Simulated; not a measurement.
Born–Oppenheimer molecular dynamics of CH6Si + H3N (12 atoms, charge 0, multiplicity 1). It starts from a relaxed structure.

These are results of an electronic-structure code, RKS PBE0-D4/6-31G*, not measurements.

```yaml
ensemble: NVT, Langevin thermostat
time_step: 0.5 fs
steps_asked: 250
set_temperature: 300 K
friction: 0.01 /fs
seed: 902549
```

Frames 1 fs apart, positions in Å, forces in eV/Å.

Velocities at 30 fs (Å/ps):

```
N 0.25 -6.07 4.39
H 5.64 9.56 -10.70
H -15.73 1.32 -13.67
H 11.28 0.27 -15.47
C -3.31 0.52 -1.97
Si -0.02 -3.42 -3.50
H 6.68 11.26 -0.19
H 12.63 -15.66 -15.54
H -1.12 -3.37 -5.84
H -7.16 -20.34 -3.51
H 14.51 25.16 -22.24
H -17.14 13.12 12.33
```

```xyz
12
Properties=species:S:1:pos:R:3:forces:R:3 time_fs=30 energy_less_start_eV=0.182 T=201
N -0.264 0.457 -1.914 1.59 0.34 -0.17
H -0.684 1.372 -1.752 -0.03 -0.17 -0.25
H 0.727 0.645 -2.208 -1.22 -0.16 0.50
H -0.689 0.036 -2.730 -0.37 0.05 -0.16
C 0.312 -1.290 0.835 -1.01 0.15 -0.24
Si -0.076 0.505 1.215 0.67 -0.09 -0.59
H -0.183 -1.982 1.497 0.07 -0.35 0.74
H 1.375 -1.369 0.883 0.95 -0.47 0.16
H -0.023 -1.604 -0.157 0.13 0.49 -0.20
H -1.443 0.885 0.831 -0.31 0.27 -0.11
H 1.011 1.317 0.562 -0.37 0.11 -0.11
H 0.114 0.872 2.635 -0.11 -0.17 0.42
12
Properties=species:S:1:pos:R:3:forces:R:3 time_fs=31 energy_less_start_eV=0.167 T=221
N -0.264 0.451 -1.910 0.85 0.38 -0.49
H -0.677 1.379 -1.763 -0.01 -0.42 -0.25
H 0.705 0.644 -2.220 -0.53 -0.08 0.46
H -0.678 0.037 -2.746 -0.34 0.18 0.20
C 0.308 -1.290 0.833 -0.08 0.09 -0.57
Si -0.077 0.502 1.211 0.97 0.38 -0.49
H -0.175 -1.974 1.500 -0.08 -0.52 0.84
H 1.391 -1.387 0.869 0.20 -0.34 0.16
H -0.024 -1.605 -0.166 0.12 0.53 0.02
H -1.452 0.865 0.829 -0.25 0.27 -0.10
H 1.024 1.343 0.540 -0.75 -0.20 0.16
H 0.100 0.883 2.650 -0.11 -0.27 0.06
12
Properties=species:S:1:pos:R:3:forces:R:3 time_fs=32 energy_less_start_eV=0.196 T=207
N -0.262 0.445 -1.905 -0.14 0.24 -0.76
H -0.669 1.382 -1.777 -0.04 -0.54 -0.20
H 0.678 0.640 -2.229 0.47 0.07 0.30
H -0.670 0.038 -2.760 -0.31 0.28 0.58
C 0.304 -1.290 0.830 0.75 -0.16 -0.67
Si -0.077 0.498 1.208 1.03 0.75 -0.35
H -0.168 -1.974 1.511 -0.08 -0.47 0.70
H 1.411 -1.405 0.853 -0.57 -0.19 0.18
H -0.022 -1.601 -0.178 0.08 0.54 0.25
H -1.464 0.844 0.824 -0.11 0.25 -0.07
H 1.027 1.365 0.519 -0.97 -0.41 0.35
H 0.087 0.891 2.668 -0.11 -0.36 -0.31
12
Properties=species:S:1:pos:R:3:forces:R:3 time_fs=33 energy_less_start_eV=0.256 T=181
N -0.259 0.439 -1.901 -0.97 0.20 -0.86
H -0.662 1.383 -1.792 -0.05 -0.62 -0.11
H 0.657 0.635 -2.239 1.35 0.22 0.13
H -0.662 0.044 -2.770 -0.35 0.25 0.76
C 0.301 -1.291 0.828 1.32 -0.52 -0.51
Si -0.078 0.494 1.204 0.87 1.03 -0.23
H -0.160 -1.977 1.530 0.02 -0.25 0.35
H 1.428 -1.423 0.841 -1.17 -0.03 0.20
H -0.019 -1.593 -0.188 0.01 0.47 0.40
H -1.481 0.827 0.818 0.12 0.20 0.00
H 1.020 1.383 0.503 -1.06 -0.53 0.45
H 0.073 0.894 2.682 -0.09 -0.42 -0.57
12
Properties=species:S:1:pos:R:3:forces:R:3 time_fs=34 energy_less_start_eV=0.284 T=166
N -0.257 0.433 -1.898 -1.07 0.29 -0.84
H -0.655 1.380 -1.807 -0.09 -0.55 0.01
H 0.651 0.632 -2.247 1.59 0.23 0.11
H -0.658 0.053 -2.770 -0.45 0.06 0.63
C 0.299 -1.293 0.826 1.49 -0.90 -0.02
Si -0.078 0.490 1.201 0.60 1.20 -0.13
H -0.154 -1.984 1.557 0.19 0.12 -0.19
H 1.434 -1.442 0.832 -1.38 0.09 0.22
H -0.015 -1.578 -0.193 -0.11 0.33 0.39
H -1.499 0.810 0.813 0.34 0.15 0.05
H 1.003 1.396 0.491 -1.04 -0.57 0.49
H 0.056 0.896 2.689 -0.06 -0.46 -0.72
12
Properties=species:S:1:pos:R:3:forces:R:3 time_fs=35 energy_less_start_eV=0.263 T=199
N -0.256 0.426 -1.897 -0.36 0.51 -0.92
H -0.647 1.374 -1.822 -0.14 -0.40 0.14
H 0.664 0.630 -2.252 1.00 0.05 0.32
H -0.658 0.061 -2.766 -0.51 -0.14 0.38
C 0.300 -1.295 0.824 1.37 -1.11 0.53
Si -0.078 0.487 1.198 0.30 1.22 -0.05
H -0.145 -1.990 1.582 0.28 0.42 -0.66
H 1.427 -1.463 0.826 -1.21 0.18 0.22
H -0.012 -1.558 -0.195 -0.25 0.15 0.26
H -1.512 0.791 0.810 0.49 0.12 0.08
H 0.976 1.404 0.484 -0.93 -0.54 0.46
H 0.038 0.896 2.690 -0.02 -0.46 -0.77
12
Properties=species:S:1:pos:R:3:forces:R:3 time_fs=36 energy_less_start_eV=0.226 T=239
N -0.254 0.420 -1.896 0.68 0.66 -0.99
H -0.640 1.364 -1.837 -0.23 -0.09 0.27
H 0.686 0.632 -2.256 0.08 -0.20 0.58
H -0.663 0.067 -2.758 -0.53 -0.36 0.05
C 0.302 -1.299 0.822 1.03 -1.04 0.95
Si -0.078 0.484 1.195 0.03 1.08 0.07
H -0.134 -1.990 1.600 0.22 0.51 -0.92
H 1.408 -1.484 0.825 -0.71 0.21 0.18
H -0.012 -1.533 -0.195 -0.38 -0.04 0.09
H -1.518 0.770 0.807 0.51 0.11 0.09
H 0.941 1.406 0.481 -0.71 -0.40 0.37
H 0.021 0.894 2.686 0.02 -0.44 -0.74
12
Properties=species:S:1:pos:R:3:forces:R:3 time_fs=37 energy_less_start_eV=0.206 T=248
N -0.252 0.415 -1.895 1.49 0.81 -1.07
H -0.637 1.357 -1.851 -0.26 0.13 0.38
H 0.712 0.634 -2.256 -0.78 -0.42 0.76
H -0.672 0.069 -2.750 -0.45 -0.50 -0.16
C 0.305 -1.303 0.821 0.56 -0.66 1.13
Si -0.077 0.481 1.192 -0.32 0.76 0.21
H -0.119 -1.980 1.608 0.01 0.36 -0.89
H 1.383 -1.504 0.825 0.07 0.17 0.13
H -0.015 -1.509 -0.193 -0.50 -0.22 -0.11
H -1.519 0.750 0.805 0.46 0.11 0.07
H 0.894 1.401 0.482 -0.35 -0.13 0.16
H 0.003 0.891 2.675 0.07 -0.40 -0.62
12
Properties=species:S:1:pos:R:3:forces:R:3 time_fs=38 energy_less_start_eV=0.227 T=237
N -0.250 0.410 -1.894 1.81 1.01 -1.11
H -0.634 1.353 -1.862 -0.21 0.15 0.46
H 0.732 0.632 -2.249 -1.31 -0.57 0.79
H -0.684 0.068 -2.743 -0.30 -0.57 -0.23
C 0.309 -1.308 0.820 0.02 -0.08 1.10
Si -0.076 0.479 1.190 -0.66 0.31 0.37
H -0.104 -1.966 1.608 -0.29 0.06 -0.65
H 1.360 -1.521 0.827 0.95 0.07 0.05
H -0.020 -1.486 -0.190 -0.57 -0.38 -0.29
H -1.514 0.731 0.805 0.33 0.12 0.04
H 0.845 1.399 0.487 0.08 0.23 -0.11
H -0.014 0.883 2.662 0.12 -0.33 -0.43
12
Properties=species:S:1:pos:R:3:forces:R:3 time_fs=39 energy_less_start_eV=0.253 T=212
N -0.247 0.406 -1.894 1.48 1.15 -1.13
H -0.634 1.353 -1.867 -0.09 -0.01 0.50
H 0.737 0.626 -2.239 -1.33 -0.60 0.65
H -0.702 0.065 -2.737 -0.06 -0.54 -0.11
C 0.313 -1.313 0.820 -0.22 0.53 0.73
Si -0.075 0.477 1.187 -0.99 -0.22 0.46
H -0.092 -1.951 1.600 -0.61 -0.34 -0.21
H 1.349 -1.534 0.831 1.46 -0.02 -0.04
H -0.032 -1.468 -0.188 -0.52 -0.47 -0.31
H -1.507 0.716 0.805 0.17 0.11 0.00
H 0.795 1.401 0.492 0.53 0.61 -0.41
H -0.033 0.869 2.643 0.18 -0.23 -0.12
12
Properties=species:S:1:pos:R:3:forces:R:3 time_fs=40 energy_less_start_eV=0.265 T=207
N -0.243 0.404 -1.894 0.65 1.21 -0.96
H -0.637 1.354 -1.867 0.03 -0.22 0.51
H 0.729 0.616 -2.222 -0.84 -0.51 0.34
H -0.718 0.058 -2.729 0.16 -0.48 0.01
C 0.317 -1.318 0.820 -0.09 0.95 0.29
Si -0.075 0.475 1.185 -1.16 -0.67 0.43
H -0.090 -1.939 1.593 -0.84 -0.65 0.16
H 1.352 -1.546 0.835 1.42 -0.03 -0.13
H -0.049 -1.453 -0.187 -0.39 -0.52 -0.21
H -1.498 0.702 0.809 -0.05 0.11 -0.06
H 0.750 1.408 0.493 0.87 0.93 -0.64
H -0.049 0.857 2.622 0.24 -0.12 0.25
12
Properties=species:S:1:pos:R:3:forces:R:3 time_fs=41 energy_less_start_eV=0.260 T=193
N -0.239 0.402 -1.895 -0.60 0.97 -0.63
H -0.636 1.351 -1.861 0.06 -0.28 0.49
H 0.711 0.601 -2.200 0.16 -0.33 -0.11
H -0.736 0.043 -2.718 0.37 -0.36 0.16
C 0.321 -1.321 0.821 0.32 1.01 -0.09
Si -0.074 0.473 1.183 -1.12 -0.91 0.29
H -0.098 -1.931 1.590 -0.88 -0.76 0.32
H 1.368 -1.558 0.841 0.84 0.05 -0.21
H -0.069 -1.442 -0.188 -0.16 -0.53 0.03
H -1.489 0.689 0.814 -0.28 0.11 -0.13
H 0.715 1.423 0.489 1.01 1.05 -0.73
H -0.062 0.845 2.604 0.28 -0.01 0.59
```

Of the whole run (125 fs, mean temperature of the second half 279 K): A run of 0.12 ps of so small a system gives no equilibrium averages.

The run took 14 min on 1 thread of Arm Neoverse N1, on a shared host, peak memory 0.11 GiB.
